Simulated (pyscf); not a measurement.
Substitution at O: orthosilicic acid (HO–Si(OH)(OH)–OH) + trifluoromethyl (F–C•(F)–F) → HO–Si(OH)(OH)–O–C(F)(F)–F + H atom (H•)

Gas phase, doublet surface, charge 0. Bonds broken: O5–H9. Bonds formed: O5–C11. Single points on ωB97X-D3(BJ)/def2-SVP structures (PySCF, gas phase).

Transition state (Å):

```xyz
13

O      0.6530     1.2893     2.4229
Si    -0.5766     0.7845     1.4626
O     -0.4938    -0.8483     1.3246
O     -2.0335     1.2154     2.0823
O     -0.4116     1.4401    -0.1331
H      1.5150     0.8815     2.2905
H     -1.1789    -1.2954     0.8175
H     -2.2543     2.1524     2.0862
H     -0.5429     2.6089     0.2507
F     -0.1753     1.0192    -2.4695
C     -0.1755     0.2938    -1.3757
F     -1.1706    -0.5899    -1.4230
F      0.9783    -0.3331    -1.2414
```

One imaginary mode, 1873i cm⁻¹; descent along it reached the two sides named.

```json
[
 {"bond": "O5–H9", "change": "breaks", "reactant side (Å)": "0.963", "saddle": "1.237", "product side": "3.3"},
 {"bond": "O5–C11", "change": "forms", "reactant side (Å)": "2.9", "saddle": "1.707", "product side": "1.328"}
]
```

Electronic energies relative to the separated reactants (kcal/mol):

```json
[
 {"level": "ωB97X-D3(BJ)/def2-TZVP", "barrier": "52.7", "reaction energy": "+6.7", "reverse barrier": "46.0"},
 {"level": "PBE/def2-TZVP", "barrier": "41.9", "reaction energy": "+10.5", "reverse barrier": "31.4"},
 {"level": "r²SCAN/def2-TZVP", "barrier": "44.2", "reaction energy": "+9.7", "reverse barrier": "34.6"},
 {"level": "B3LYP-D3(BJ)/def2-TZVP", "barrier": "48.1", "reaction energy": "+11.4", "reverse barrier": "36.7"},
 {"level": "PBE0-D3(BJ)/def2-TZVP", "barrier": "48.0", "reaction energy": "+7.4", "reverse barrier": "40.6"},
 {"level": "M06-2X/def2-TZVP", "barrier": "50.2", "reaction energy": "+5.4", "reverse barrier": "44.8"},
 {"level": "ωB97M-D3(BJ)/def2-TZVP", "barrier": "50.7", "reaction energy": "+6.6", "reverse barrier": "44.0"},
 {"level": "HF/def2-TZVP", "barrier": "77.5", "reaction energy": "+8.5", "reverse barrier": "69.0"}
]
```

With ωB97M-D3(BJ)/def2-TZVP energies and thermal terms (ideal gas, 1 atm, RRHO with modes under 100 cm⁻¹ raised to 100, one conformer, R ln 2 for chiral ones without a mode under 150 cm⁻¹), in kcal/mol:

```tsv
T (K)	ΔH‡	ΔG‡	ΔH	ΔG
298	46.8	58.4	+3.1	+7.8
600	47.7	69.7	+4.4	+12.2
900	48.8	80.5	+5.7	+15.8
1200	49.9	90.9	+7.1	+18.9
```

This is the saddle that the search found; another between the same sides may lie lower. The angle at the attacked O is 151°.
